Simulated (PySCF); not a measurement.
Method: core-valence-separated Tamm–Dancoff BHandHLYP/aug-pcX-1 (pcseg-1 on H) in PySCF, non-relativistic, gas phase, PBE0-D3(BJ)/def2-SVP geometry. The energies are unshifted.

Main lines of an unknown, eV (oscillator strength): C K: 283.1 (0.081), 283.3 (0.079), 286.1 (0.026), 286.2 (0.079), 286.5 (0.036); N K: 398.8 (0.045), 398.8 (0.047), 403.2 (0.007). Listed: the first five lines at most of each edge with a tenth or more of its strongest line's intensity; roots within 0.03 eV on the same or equivalent atoms are summed. Only the lowest roots were sought, and the top ones are left out.

Question: Which candidate gives them?
A. `C/C=C\C#N`
B. `c1cc[nH]c1`
C. `N#CC1CC1`
D. `[N+](C1CC1)#[C-]`

Answer: D. 

- `[C-]#[N+]C1CC1`: C K: 283.1 (0.081), 283.3 (0.079), 286.1 (0.026), 286.2 (0.079), 286.5 (0.036); N K: 398.8 (0.045), 398.8 (0.047), 403.2 (0.007). First C line listed at 283.1 eV, hole on the isocyanide carbon (1s→π*); first N line listed at 398.8 eV, hole on the isocyanide nitrogen (1s→π*).
- `C/C=C\C#N`: C K: 282.3 (0.067), 283.1 (0.044), 283.7 (0.045), 284.0 (0.064), 285.8 (0.009); N K: 396.8 (0.055), 397.3 (0.064), 402.5 (0.009). First C line listed at 282.3 eV, hole on the alkene CH carbon (1s→π*); first N line listed at 396.8 eV, hole on the nitrile nitrogen (1s→π*).
- `c1cc[nH]c1`: C K: 283.9 (0.114), 284.3 (0.127), 285.6 (0.026), 286.1 (0.032); N K: 400.0 (0.041), 400.6 (0.020). First C line listed at 283.9 eV, hole on the aromatic CH carbon (1s→π*); first N line listed at 400.0 eV, hole on the pyrrole-type nitrogen (1s→π*).
- `N#CC1CC1`: C K: 284.0 (0.062), 284.2 (0.063), 286.1 (0.065), 286.2 (0.051), 286.6 (0.011); N K: 397.1 (0.064), 397.5 (0.061), 402.5 (0.007). First C line listed at 284.0 eV, hole on the nitrile carbon (1s→π*); first N line listed at 397.1 eV, hole on the nitrile nitrogen (1s→π*).

One conformer each; other structures than these candidates weren't tested.

Cost: 4 timed runs behind this (inputs of 10 atoms) took 6.9 to 24 s of wall time each, on one thread of Arm Neoverse N1 or Intel Xeon Platinum 8581C (where recorded). Some hosts were shared with other jobs, which can slow a run.
